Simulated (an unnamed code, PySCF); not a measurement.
Wanted: the gas-phase enthalpy of formation of CCCS at 298 K. Reaction (SMILES): CCCS + 2 C (CH4) → 2 CC (C2H6) [ethane] + CS (CH4S) [methanethiol]; bond separation energy.

Geometries: B3LYP-D3(BJ)/def2-TZVP minima from the unnamed code, one conformer each, not searched for the lowest. Correlated levels leave the core frozen unless marked. Open shells are spin-unrestricted. Spin-orbit coupling is left out. Non-relativistic. Basis-set limits of correlation are two-point, X^-3; Hartree-Fock from the larger set. [CCSD(T)-MP2]/basis is that difference in the basis named. Thermal terms are rigid-rotor harmonic-oscillator values from B3LYP-D3(BJ) frequencies (PySCF) at 298.15 K and 1 atm. 1 Eh = 627.5095 kcal/mol. PBE is always shown; the other two functionals were drawn at random. The atomisation route leaves out scalar relativity and anharmonic zero-point terms, the atoms' spin-orbit terms, and in the frozen-core level the core correlation. Atomic data: G2/97 table in ASE.

Tabulated enthalpies of formation of the partners: C (CH4) -17.8 kcal/mol, ATcT 1.112; CC (C2H6) -20.0 kcal/mol, ATcT 1.112; CS (CH4S) -5.5 kcal/mol, G2/97 table. G2/97 and CRC values are older and not checked against later work.

```tsv
level	computed ΔH of the reaction (kcal/mol)	ΔHf by atomisation and measured atoms (kcal/mol)
PBE/def2-TZVPD (unnamed code)	4.9	-27.3
B3LYP-D3(BJ)/def2-TZVPD (unnamed code + dftd3)	5.7	-16.6
PBE0-D4/def2-TZVPD (unnamed code + dftd4)	5.6	-20.9
RI-MP2/CBS(cc-pV(T+d)Z,cc-pV(Q+d)Z)+[CCSD(T)-MP2]/cc-pV(T+d)Z (unnamed code)	6.4	-17.1
```

Problem. Derive ΔHf from the reaction at each level, and compare how far the levels part by the two routes.

Solution. 
The partners sum to -9.9 kcal/mol (products minus other reactants), so ΔHf = (-9.9 - ΔH):
- PBE/def2-TZVPD: -14.8; errors +1.4 by the reaction, -11.1 by atomisation
- B3LYP-D3(BJ)/def2-TZVPD: -15.6; errors +0.6 by the reaction, -0.4 by atomisation
- PBE0-D4/def2-TZVPD: -15.5; errors +0.7 by the reaction, -4.7 by atomisation
- RI-MP2/CBS(cc-pV(T+d)Z,cc-pV(Q+d)Z)+[CCSD(T)-MP2]/cc-pV(T+d)Z: -16.3; errors -0.1 by the reaction, -0.9 by atomisation
All levels span 1.5 kcal/mol by the reaction and 10.7 by atomisation; without PBE they span 0.8 and 4.3. The errors are against the measured -16.2 kcal/mol (CRC Handbook).
